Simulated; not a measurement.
Input (RI-MP2/aug-cc-pVQZ):
A basis named .json is the Basis Set Exchange file of that set.

Input:
```yaml
crystal:
  periodic: [false, false, false]
  atoms:
    - {symbol: C, position_ang: [0.00730251, 0.72966621, -0.37549954]}
    - {symbol: O, position_ang: [-0.00620752, 0.00386987, 0.85399563]}
    - {symbol: C, position_ang: [-0.00189134, -0.73303962, -0.36893813]}
    - {symbol: H, position_ang: [0.93061888, 1.25872279, -0.59031757]}
    - {symbol: H, position_ang: [-0.90609301, 1.27020733, -0.60372030]}
    - {symbol: H, position_ang: [-0.92202229, -1.26408205, -0.59235198]}
    - {symbol: H, position_ang: [0.91468960, -1.27556659, -0.57894924]}
basis:
  gaussian:
    orbitals: aug-cc-pVQZ
    fitting: {mean_field: def2-universal-jkfit, correlation: aug-cc-pVQZ-RIFIT.json}
magnetization: {spin_polarized: true, initial_magnetization: 2}
correlation: {method: mp2, electrons: outside_noble_gas}
```

End of the output:

```
mean field evaluation 1: about -4152.0518 eV, gradient 1.8e1 eV
mean field evaluation 2: about -4154.3555 eV, gradient 8.8e0 eV
mean field evaluation 4: about -4155.1533 eV, gradient 1.7e0 eV
mean field evaluation 8: about -4155.2772 eV, gradient 2.8e-1 eV
mean field evaluation 16: about -4155.3940 eV, gradient 1.2e-6 eV
mean field evaluation 32: about -4155.1975 eV, gradient 5.4e-1 eV
mean field evaluation 64: about -4155.1160 eV, gradient 2.2e0 eV
mean field evaluation 96: about -4155.3938 eV, gradient 1.7e-1 eV
mean field evaluation 128: about -4155.3798 eV, gradient 7.5e-1 eV
mean field -4155.39402575 eV, -152.7079138191 hartree, gradient 1.2e-6 eV, S^2 2.013532; 16 other end points of the search recorded, 0 dependent functions left out
3 core orbitals not correlated
824 factors; their error is unknown
reference -4155.39402575 eV, -152.7079138191 hartree; 10, 8 occupied and 411, 413 virtual orbitals, 824 factors
second order -15.18286501 eV of doubles, -0.00000000 eV of singles
Total energy: -4170.57689076 eV, -153.2658738168 hartree
```

This state (charge 0, triplet) is run at the relaxed geometry of the species with charge 0 and multiplicity 1, and is a spin state other than that species' own.
